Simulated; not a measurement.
The input, for the program:

```yaml
crystal:
  periodic: [false, false, false]
  atoms:
    - {symbol: Ga, position_ang: [-0.004403, 0.336351, 1.508986]}
    - {symbol: Al, position_ang: [-0.022649, -1.725034, 0.000000]}
    - {symbol: Ga, position_ang: [-0.004403, 0.336351, -1.508986]}
    - {symbol: H, position_ang: [1.215461, -0.355847, 0.000000]}
basis:
  gaussian: {orbitals: 6-31G}
correlation: {active_space: {ras: {orbitals: [5, 0, 35], electrons: 11, max_holes: 2, max_particles: 2}, fixed_orbitals: true}}
scf: {lower_state_search: off}
output: {forces: true}
```

```sh
$ dft run in.yaml --threads 1 --pin off --events-out ev --progress --plain --max-ram 2393MiB
```

Problem. One thing in this input was set wrong on purpose, beside settings that are merely unusual. What is the gravest fault, and what does the program do?

Solution. Electron count of the space is wrong. How the run ends: stopped by an error.
```
these checks for a lower state are left out or cut short: starts, cluster_reference, orbital_swaps, neighbouring_geometries, increment
670 factors; integrals over basis functions are off by at most 1.9e-4 eV
mean field evaluation 1: about -111246.2310 eV, gradient 5.6e0 eV
mean field evaluation 2: about -111246.2776 eV, gradient 5.6e0 eV
mean field evaluation 4: about -111246.5020 eV, gradient 8.4e-1 eV
mean field evaluation 8: about -111246.5089 eV, gradient 2.9e-3 eV
mean field -111246.50888856 eV, -4088.2337960625 hartree, gradient 2.1e-6 eV, S^2 0.000000; 0 other end points of the search recorded, 0 dependent functions left out
reference -111246.50888856 eV, -4088.2337960625 hartree; 38, 38 occupied and 35, 35 virtual orbitals, 670 factors
Error: 11 electrons in 40 orbitals form no window around the highest filled level of the reference
```

Cost: the run behind this (4 atoms in its input) lasted 1.1 s of wall time on one thread of Arm Neoverse V2. The host was shared, and the program was a development build.
